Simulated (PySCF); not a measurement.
Gas-phase reaction: 3 C5H6 (cyclopentadiene) ⇌ 2 C6H6 + C3H6 (cyclic)

Method: PySCF energies plus ideal-gas RRHO corrections (1 bar). The comparison is the NASA 1993 polynomial table, which mixes measured and estimated data. † marks an energy on the PBE0/def2-TZVP geometry and frequencies. CCSD(T) freezes the core. All species are closed-shell singlets. For this reaction the table lies outside the span of B3LYP, M06-2X, MP2, r2SCAN, ωB97M-V, ωB97X-V in their largest bases here; which side is off was not settled. CCSD(T) isn't extrapolated to the basis-set limit. The table's entry may be an old estimate for C5H6 (cyclopentadiene) (not checked at source).

M06-2X/def2-TZVP† gives ΔH°(298 K) = -216.2 kJ.

Q: What does CCSD(T)/def2-SVP† give, and where does the table lie?

A: CCSD(T)/def2-SVP†: -191.2 kJ. Table: -183.8 kJ.
